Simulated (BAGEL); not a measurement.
# CHF3S (trifluoromethanethiol) at HF/6-31G(d) (density fitting with qzvpp-jkfit, spherical functions)

What is the vertical singlet–triplet gap of CHF3S (trifluoromethanethiol) at HF/6-31G* (density fitting with qzvpp-jkfit, spherical functions)? 

The results are computed with BAGEL 1.2.2.

2 further runs of the same task are left out: 2 set aside as unsound or not needed.

### Step 1. The molecule

The species is CHF3S (6 atoms), meant as a singlet with charge 0. SMILES: `FC(F)(F)S`. The shape is that of a PBE0-D4/def2-TZVP optimisation.

Bond lengths: F1–C2 1.331 Å, C2–F3 1.333 Å, C2–F4 1.333 Å, C2–S5 1.805 Å, S5–H6 1.343 Å. Angles: F1–C2–F3 108.2°, F1–C2–F4 108.2°, F1–C2–S5 108.0°, F3–C2–F4 106.9°, F3–C2–S5 112.7°, F4–C2–S5 112.7°, C2–S5–H6 93.2°.

### Step 2. A single-point energy at HF/6-31G(d) (density fitting with qzvpp-jkfit, spherical functions)

input.json reads:

```json
{ "bagel" : [

{
  "title" : "molecule",
  "basis" : "6-31gs.json",
  "df_basis" : "qzvpp-jkfit",
  "angstrom" : "true",
  "geometry" : [
    { "atom" : "F", "xyz" : [    0.555700,   -0.904600,    1.298300 ] },
    { "atom" : "C", "xyz" : [    0.126100,   -0.394900,    0.146500 ] },
    { "atom" : "F", "xyz" : [   -0.982300,   -1.045000,   -0.208500 ] },
    { "atom" : "F", "xyz" : [    1.041700,   -0.649700,   -0.788400 ] },
    { "atom" : "S", "xyz" : [   -0.150000,    1.372100,    0.387100 ] },
    { "atom" : "H", "xyz" : [   -0.549200,    1.558100,   -0.881200 ] }
  ]
},
{
  "title" : "hf",
  "charge" : 0
},
{
  "title" : "print",
  "file" : "orbitals.molden",
  "orbitals" : "true"
}

]}
```

The basis set 6-31G* is read from a file made from the Basis Set Exchange's data (not shown).

Started as:

```bash
$ BAGEL_NUM_THREADS=1 BAGEL input.json > input.out
```

Output:

```text
* using 1 threads per process

  ===============================================================
  ===============================================================

  *** Geometry ***

  { "atom" : "F", "xyz" : [      1.050121,     -1.709446,      2.453431 ] },
  { "atom" : "C", "xyz" : [      0.238294,     -0.746253,      0.276845 ] },
  { "atom" : "F", "xyz" : [     -1.856278,     -1.974764,     -0.394008 ] },
  { "atom" : "F", "xyz" : [      1.968528,     -1.227755,     -1.489860 ] },
  { "atom" : "S", "xyz" : [     -0.283459,      2.592893,      0.731513 ] },
  { "atom" : "H", "xyz" : [     -1.037838,      2.944382,     -1.665227 ] },

  Number of auxiliary basis functions:      452

  Since a DF basis is specified, we compute 2- and 3-index integrals:
    o Being stored without compression. Storage requirement is 0.021 GB

  Number of basis functions:       76
  Number of electrons      :       50

    * METHOD: MOLECULE                             0.20

  *** RHF ***

  === Nuclear Repulsion ===
   252.7108368531

      * DIIS with orbital gradients will be used.

  === RHF iteration (6-31gs.json) ===
      0       -734.00437169          0.02597092           0.07
      1       -734.16814546          0.01751138           0.07
      2       -734.26332543          0.00140942           0.07
      3       -734.26501847          0.00032564           0.07
      4       -734.26509027          0.00008194           0.07
      5       -734.26509773          0.00001982           0.07
      6       -734.26509805          0.00000489           0.07
      7       -734.26509807          0.00000116           0.07
      8       -734.26509807          0.00000050           0.05
      9       -734.26509807          0.00000016           0.05
     10       -734.26509807          0.00000005           0.05
     11       -734.26509807          0.00000002           0.05
     12       -734.26509807          0.00000000           0.07
    * SCF iteration converged.

    * Permanent dipole moment:
           (    0.194643,    -0.512844,     0.329984) a.u.

    * METHOD: HF                                   0.94

    * METHOD: PRINT                                0.01

  ===============================================================
```

Run time: 1.3 s. Hardware: 1 thread of Arm Neoverse V2, shared host; peak memory 0.1 GiB.

### Step 3. The triplet, same level

job.json reads:

```json
{ "bagel" : [

{
  "title" : "molecule",
  "basis" : "6-31gs.json",
  "df_basis" : "qzvpp-jkfit",
  "angstrom" : "true",
  "geometry" : [
    { "atom" : "F", "xyz" : [       0.555700,      -0.904600,       1.298300 ] },
    { "atom" : "C", "xyz" : [       0.126100,      -0.394900,       0.146500 ] },
    { "atom" : "F", "xyz" : [      -0.982300,      -1.045000,      -0.208500 ] },
    { "atom" : "F", "xyz" : [       1.041700,      -0.649700,      -0.788400 ] },
    { "atom" : "S", "xyz" : [      -0.150000,       1.372100,       0.387100 ] },
    { "atom" : "H", "xyz" : [      -0.549200,       1.558100,      -0.881200 ] }
  ]
},

{
  "title" : "uhf",
  "nopen" : 2
},

{
  "title" : "print",
  "file" : "orbitals.molden",
  "orbitals" : "true"
}

]}
```

The basis set 6-31G* is read from a file made from the Basis Set Exchange's data (not shown).

Started as:

```bash
$ BAGEL_NUM_THREADS=1 BAGEL job.json > job.out
```

Output:

```text
* using 1 threads per process

  ===============================================================
  ===============================================================

  *** Geometry ***

  { "atom" : "F", "xyz" : [      1.050121,     -1.709446,      2.453431 ] },
  { "atom" : "C", "xyz" : [      0.238294,     -0.746253,      0.276845 ] },
  { "atom" : "F", "xyz" : [     -1.856278,     -1.974764,     -0.394008 ] },
  { "atom" : "F", "xyz" : [      1.968528,     -1.227755,     -1.489860 ] },
  { "atom" : "S", "xyz" : [     -0.283459,      2.592893,      0.731513 ] },
  { "atom" : "H", "xyz" : [     -1.037838,      2.944382,     -1.665227 ] },

  Number of auxiliary basis functions:      452

  Since a DF basis is specified, we compute 2- and 3-index integrals:
    o Being stored without compression. Storage requirement is 0.021 GB

  Number of basis functions:       76
  Number of electrons      :       50

    * METHOD: MOLECULE                             0.18

  *** Open-shell HF ***

  === Nuclear Repulsion ===
   252.7108368531

      * DIIS with orbital gradients will be used.

  === UHF iteration (6-31gs.json) ===
      0       -733.79491261          0.04859797           0.13
      1       -733.97680447          0.03280294           0.13
      2       -734.03847501          0.02010899           0.13
      3       -734.07358280          0.00110222           0.13
      4       -734.07444247          0.00022544           0.13
      5       -734.07450901          0.00007849           0.13
      6       -734.07452731          0.00003979           0.12
      7       -734.07453241          0.00002690           0.09
      8       -734.07453635          0.00001826           0.12
      9       -734.07453801          0.00001353           0.13
     10       -734.07453896          0.00000821           0.14
     11       -734.07453957          0.00000407           0.13
     12       -734.07453972          0.00000136           0.13
     13       -734.07453974          0.00000051           0.13
     14       -734.07453974          0.00000025           0.13
     15       -734.07453974          0.00000011           0.10
     16       -734.07453974          0.00000004           0.10
     17       -734.07453974          0.00000002           0.13
     18       -734.07453974          0.00000001           0.13
    * SCF iteration converged.

    * S^2 (UHF) is 2.0194

    * Permanent dipole moment:
           (    0.180959,    -0.516914,     0.279324) a.u.

    * METHOD: UHF                                  2.52

    * METHOD: PRINT                                0.01

  ===============================================================
```

It took 2.9 s on 1 thread of Arm Neoverse V2, shared host; peak memory 0.1 GiB.

### Step 4. What came out

At HF/6-31G* (density fitting with qzvpp-jkfit, spherical functions):

| quantity | value |
| --- | --- |
| singlet: total energy | -734.26510 Eh |
| singlet: dipole moment | 1.63 D |
| singlet: HOMO energy | -11.30 eV |
| singlet: LUMO energy | 3.69 eV |
| singlet: HOMO–LUMO gap | 14.99 eV |
| triplet: total energy | -734.07454 Eh |
| triplet: dipole moment | 1.56 D |
| triplet: ⟨S²⟩ | 2.019 |
| vertical energy of the triplet above the singlet | 5.185 eV |

What this shows: At this shape the triplet lies 5.19 eV (500 kJ/mol) above the singlet.
